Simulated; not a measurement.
Input file for the program: R-B2PLYP/def2-TZVPPD on H2S (SMILES S). Files ending in .json are basis or fitting sets from the Basis Set Exchange.

Input:
```yaml
crystal:
  periodic: [false, false, false]
  atoms:
    - {symbol: S, position_ang: [0.30147235, -0.70276276, 2.77094753]}
    - {symbol: H, position_ang: [-1.00857734, -0.49894135, 2.98969856]}
    - {symbol: H, position_ang: [0.61025339, 0.57805279, 3.03505581]}
basis:
  gaussian:
    orbitals: def2-TZVPPD.json
hamiltonian:
  xc: {name: B2PLYP}
magnetization: {spin_polarized: false}
correlation: {electrons: outside_noble_gas}
scf: {lower_state_search: off}
```

The log:

```
WARN dft: RAYON_NUM_THREADS=1 ignored (pool sized by the plan → 1); use --threads N
Functional definition: B2PLYP
these checks for a lower state are left out or cut short: stability, starts, cluster_reference, orbital_swaps, neighbouring_geometries, increment
integrals: 0.03 GiB planned
473 factors; integrals over basis functions are off by at most 1.1e-3 eV
mean field: 0.18 GiB planned
mean field evaluation 1: about -10862.7686 eV, gradient 1.1e1 eV
mean field evaluation 2: about -10862.7690 eV, gradient 1.1e1 eV
mean field evaluation 4: about -10863.1265 eV, gradient 6.9e-1 eV
mean field evaluation 8: about -10863.1287 eV, gradient 1.1e-2 eV
mean field evaluation 16: about -10863.1287 eV, gradient 3.5e-6 eV
mean field -10863.12865750 eV, -399.2126148700 hartree, gradient 3.5e-6 eV, S^2 0.000000; 0 other end points of the search recorded, 0 dependent functions left out
5 core orbitals not correlated
reference -10863.12878874 eV, -399.2126196931 hartree; 4, 4 occupied and 76, 76 virtual orbitals, 473 factors
second order -6.41044442 eV of doubles, -0.00000000 eV of singles
Total energy: -10864.85960873 eV, -399.2762261546 hartree
Checks for a lower state left out: stability, starts, cluster_reference, orbital_swaps, neighbouring_geometries, increment
```

The run converged.

Cost: about 1.1 core-seconds (a rough figure).
